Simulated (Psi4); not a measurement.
**[PO3]− (metaphosphate (po31-) (8ci,9ci)): r2SCAN/def2-SVPD**

What is the vertical ionisation energy of [PO3]− (metaphosphate (po31-) (8ci,9ci)) at r2SCAN/def2-SVPD? 

The calculation is run with Psi4 1.11.

6 further runs of the same task are left out: 6 that didn't finish.

## Step 1: The system as given

[PO3]− has 4 atoms, charge -1, and is taken as a singlet. SMILES: `O=P(=O)[O-]`. The shape is that of a GFN2-xTB optimisation.

Bond lengths: O1–P2 1.482 Å, P2–O3 1.482 Å, P2–O4 1.482 Å. Angles: O1–P2–O3 120.0°, O1–P2–O4 120.0°, O3–P2–O4 120.0°.

## Step 2: Energy and gradient at r2SCAN/def2-SVPD

Contents of job.json:

```json
{
 "schema_name": "qcschema_input",
 "schema_version": 1,
 "molecule": {
  "schema_name": "qcschema_molecule",
  "schema_version": 2,
  "symbols": ["O", "P", "O", "O"],
  "geometry": [1.09596556, -0.79262673, -2.45173067, 0.00062361, 0.00086927, -0.00024566, -1.99747831, 1.96111998, 0.07184739, 0.90090803, -1.16934363, 2.38012895],
  "molecular_charge": -1,
  "molecular_multiplicity": 1,
  "fix_symmetry": "c1",
  "fix_com": true,
  "fix_orientation": true
 },
 "driver": "gradient",
 "model": {
  "method": "r2scan",
  "basis": "def2-SVPD"
 },
 "keywords": {
  "puream": true,
  "e_convergence": 1e-09,
  "d_convergence": 1e-08,
  "scf_type": "pk",
  "dft_radial_points": 99,
  "dft_spherical_points": 590,
  "scf_properties": ["WIBERG_LOWDIN_INDICES", "QUADRUPOLE", "DIPOLE"]
 }
}
```

The run is started by

```
$ psi4 --qcschema job.json -n 1 --memory 1600MB
```

stdout, cut to the lines that bear on the results:

```text
[...]
  Running in c1 symmetry.
[...]
  Nuclear repulsion =  168.141609835801773
[...]
  Multiplicity = 1
[...]
  Nalpha       = 20
  Nbeta        = 20
[...]
    Number of basis functions: 93
[...]
   @RKS iter   1:  -566.25797983399104    1.92483e-01   1.23361e-02 DIIS/ADIIS
[...]
   @RKS iter  11:  -566.76844611383535   -4.37694e-11   7.19700e-09 DIIS
[...]
    Orbital Energies [Eh]
    ---------------------
    Doubly Occupied:
       1A    -76.660432     2A    -18.750884     3A    -18.750862
       4A    -18.750797     5A     -6.372566     6A     -4.524078
       7A     -4.518829     8A     -4.518825     9A     -0.794633
      10A     -0.714205    11A     -0.714028    12A     -0.265740
      13A     -0.195577    14A     -0.187592    15A     -0.187585
      16A     -0.105967    17A     -0.105911    18A     -0.092230
      19A     -0.092116    20A     -0.041008
[...]
  @RKS Final Energy:  -566.76844611383535
   => Energetics <=
    Nuclear Repulsion Energy =            168.1416098358017734
    One-Electron Energy =               -1125.5837470600531560
    Two-Electron Energy =                 439.8804369067210018
    DFT Exchange-Correlation Energy =     -49.2067457963049364
    Empirical Dispersion Energy =           0.0000000000000000
    VV10 Nonlocal Energy =                  0.0000000000000000
    Total Energy =                       -566.7684461138353527
[...]
 Multipole Moments:
 ------------------------------------------------------------------------------------
     Multipole            Electronic (a.u.)      Nuclear  (a.u.)        Total (a.u.)
 ------------------------------------------------------------------------------------
 L = 1.  Multiply by 2.5417464519 to convert [e a0] to [Debye]
 Dipole X            :         -0.0041096            0.0045164            0.0004067
 Dipole Y            :         -0.0049846            0.0062360            0.0012514
 Dipole Z            :          0.0005494           -0.0017195           -0.0011701
 Magnitude           :                                                    0.0017609
 L = 2.  Multiply by 1.3450342976 to convert [e a0^2] to [Debye ang]
 Quadrupole XX       :        -73.8849249           48.0215689          -25.8633560
 Quadrupole XY       :         51.2201700          -46.7156502            4.5045199
[...]
  -Total Gradient:
     Atom            X                  Y                   Z
    ------   -----------------  -----------------  -----------------
       1       -0.014461904738     0.010383671139     0.032236878936
       2       -0.000042496375     0.000365306398    -0.000640669184
       3        0.026146616539    -0.025759922661    -0.000937648515
       4       -0.011646155655     0.015017356765    -0.030684222595
[...]
```

The result, in JSON:

```text
{
 "driver": "gradient",
 "model": {
  "method": "r2scan",
  "basis": "def2-SVPD"
 },
 "success": true,
 "return_result": [-0.014461904737706421, 0.01038367113926611, 0.03223687893583099, -4.249637500321397e-05, 0.0003653063984241493, -0.0006406691841640706, 0.02614661653936584, -0.025759922660523182, -0.0009376485153034918, -0.011646155655456486, 0.015017356764936901, -0.03068422259451936],
 "properties": {
  "calcinfo_nbasis": 93,
  "calcinfo_nmo": 93,
  "calcinfo_nalpha": 20,
  "calcinfo_nbeta": 20,
  "calcinfo_natom": 4,
  "nuclear_repulsion_energy": 168.14160983580177,
  "return_energy": -566.7684461138354,
  "return_gradient": [-0.014461904737706421, 0.01038367113926611, 0.03223687893583099, -4.249637500321397e-05, 0.0003653063984241493, -0.0006406691841640706, 0.02614661653936584, -0.025759922660523182, -0.0009376485153034918, -0.011646155655456486, 0.015017356764936901, -0.03068422259451936],
  "scf_one_electron_energy": -1125.5837470600532,
  "scf_two_electron_energy": 439.880436906721,
  "scf_xc_energy": -49.206745796304936,
  "scf_dipole_moment": [0.00040674568082055274, 0.00125140603570717, -0.0011701071012207298],
  "scf_total_energy": -566.7684461138354,
  "scf_total_gradient": [-0.014461904737706421, 0.01038367113926611, 0.03223687893583099, -4.249637500321397e-05, 0.0003653063984241493, -0.0006406691841640706, 0.02614661653936584, -0.025759922660523182, -0.0009376485153034918, -0.011646155655456486, 0.015017356764936901, -0.03068422259451936],
  "scf_iterations": 11
 }
}
```

It took 34 s on 1 thread of Intel Xeon Platinum 8375C at 2.90GHz (Ice Lake), shared host; peak memory 0.82 GiB.

## Step 3: Doublet neutral PO3, same level

Contents of o3p.xyz:

```xyz
4
O3P
O      0.579960    -0.419440    -1.297400
P      0.000330     0.000460    -0.000130
O     -1.057020     1.037780     0.038020
O      0.476740    -0.618790     1.259510
```

Contents of job.py:

```python
import psi4

psi4.set_memory(1600000000)
psi4.set_num_threads(1)
psi4.core.set_output_file('o3p.out', False)

with open('o3p.xyz') as f:
    atoms = ''.join(f.readlines()[2:])
mol = psi4.geometry('0 2\n' + atoms + 'symmetry c1\nno_reorient\nno_com')

options = {'basis': 'def2-SVPD', 'reference': 'uks', 'puream': True, 'e_convergence': 1e-09, 'd_convergence': 1e-08, 'scf_type': 'pk', 'dft_radial_points': 99, 'dft_spherical_points': 590, 'maxiter': 200}
psi4.set_options(options)

e_tot, wfn = psi4.gradient("r2scan", return_wfn=True)
psi4.oeprop(wfn, "WIBERG_LOWDIN_INDICES", "MAYER_INDICES", "DIPOLE")
print('gradient / Eh bohr^-1')
print(e_tot.np.round(6))
print(f'energy = {wfn.energy():.10f} Eh')
```

The run is started by

```
$ python job.py
```

o3p.out, cut to the lines that bear on the results:

```text
[...]
  Running in c1 symmetry.
[...]
  Nuclear repulsion =  168.141609722148331
[...]
  Multiplicity = 2
[...]
  Nalpha       = 20
  Nbeta        = 19
[...]
    Number of basis functions: 93
[...]
   @UKS iter   1:  -566.32753414660738    1.22929e-01   9.06079e-03 DIIS/ADIIS
[...]
   @UKS iter  13:  -566.60186133932643   -1.00044e-11   4.52506e-09 DIIS
[...]
   @S^2 Observed:                7.599905890E-01
[...]
  @UKS Final Energy:  -566.60186133932643
   => Energetics <=
    Nuclear Repulsion Energy =            168.1416097221483312
    One-Electron Energy =               -1114.3815139119597006
    Two-Electron Energy =                 428.4832736444208194
    DFT Exchange-Correlation Energy =     -48.8452307939359045
    Empirical Dispersion Energy =           0.0000000000000000
    VV10 Nonlocal Energy =                  0.0000000000000000
    Total Energy =                       -566.6018613393264332
[...]
  -Total Gradient:
     Atom            X                  Y                   Z
    ------   -----------------  -----------------  -----------------
       1       -0.009136641240     0.006554452209     0.020273882858
       2       -0.000015658411     0.000277614404    -0.000476632572
       3        0.016434388223    -0.016203346274    -0.000630019795
       4       -0.007286501028     0.009378345427    -0.019194000530
[...]
 Multipole Moments:
 ------------------------------------------------------------------------------------
     Multipole            Electronic (a.u.)      Nuclear  (a.u.)        Total (a.u.)
 ------------------------------------------------------------------------------------
 L = 1.  Multiply by 2.5417464519 to convert [e a0] to [Debye]
 Dipole X            :         -0.0035506            0.0045164            0.0009659
 Dipole Y            :         -0.0053945            0.0062361            0.0008415
 Dipole Z            :          0.0020476           -0.0017197            0.0003280
 Magnitude           :                                                    0.0013224
[...]
```

On the terminal:

```text
gradient / Eh bohr^-1
[[-9.1370e-03  6.5540e-03  2.0274e-02]
 [-1.6000e-05  2.7800e-04 -4.7700e-04]
 [ 1.6434e-02 -1.6203e-02 -6.3000e-04]
 [-7.2870e-03  9.3780e-03 -1.9194e-02]]
energy = -566.6018613393 Eh
```

Wall time 58 s (1 thread of Intel Xeon Platinum 8375C at 2.90GHz (Ice Lake), shared host); peak memory 0.82 GiB.

## Step 4: Outcome

Level: r2SCAN/def2-SVPD.

```
                                                             quantity          value
                                         singlet [PO3]−: total energy  -566.76845 Eh
                                          singlet [PO3]−: HOMO energy       -1.12 eV
                                          singlet [PO3]−: LUMO energy        3.73 eV
singlet [PO3]−: HOMO–LUMO gap (to an unbound level, set by the basis)        4.85 eV
                             singlet [PO3]−: largest force on an atom     1.894 eV/Å
                                    doublet neutral PO3: total energy  -566.60186 Eh
                                   doublet neutral PO3: dipole moment         0.00 D
              doublet neutral PO3: HOMO energy (highest over α and β)       -9.79 eV
               doublet neutral PO3: LUMO energy (lowest over α and β)       -7.97 eV
                                            doublet neutral PO3: ⟨S²⟩          0.760
                        doublet neutral PO3: largest force on an atom     1.192 eV/Å
                  vertical detachment energy (to the doublet neutral)       4.533 eV
```

**Reading.** Removing an electron at fixed nuclei costs 4.53 eV (105 kcal/mol). The largest force (singlet [PO3]−) is 1.89 eV/Å: the shape isn't a stationary point for this species at this level. The negative HOMO energy of the first species, 1.12 eV, lies 3.42 eV below that difference.
